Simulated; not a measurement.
Results of rVV10 (plane waves, PAW) for cubic ReO₃.

Numerical settings: plane-wave cutoff 520 eV, 14×14×14 k mesh, Fermi–Dirac smearing 0.05 eV, no spin polarisation, scalar-relativistic PAW data made under PBE.

Pressure at four volumes; x = ln(V/13.652 Å³). One pressure is withheld.

```csv
V (Å³/atom),x,P (GPa)
12.833,-0.0619,16.70
13.652,0.0000,0.00
14.198,0.0392,-8.38
14.471,0.0583,?
```

### Question
Pass a parabola P(x) through the three rows shown, estimate the bulk modulus and its pressure derivative near zero pressure, and predict the withheld pressure.

### Answer
Slopes between the rows: (0.00 − (16.70))/(0.0000 − (-0.0619)) = -269.79 and (-8.38 − (0.00))/(0.0392 − (0.0000)) = -213.78 GPa. Their difference over the span 0.1011 is c = 56.01/0.1011 = 554.0 GPa, so P(x) = 16.70 + (-269.79)(x − (-0.0619)) + 554.0 (x − (-0.0619))(x − (0.0000)). At the middle row B = −dP/dx = −[-269.79 + 554.0 × 0.0619] = 235.5 GPa, and B′ = dB/dP = 2c/B = 4.7. At x = 0.0583 the parabola gives -11.85 GPa; the run gives -11.91 GPa. The Birch–Murnaghan fit to the energies at all volumes has B0 = 234 GPa and B′ = 4.6.

Spin–orbit coupling is not included.
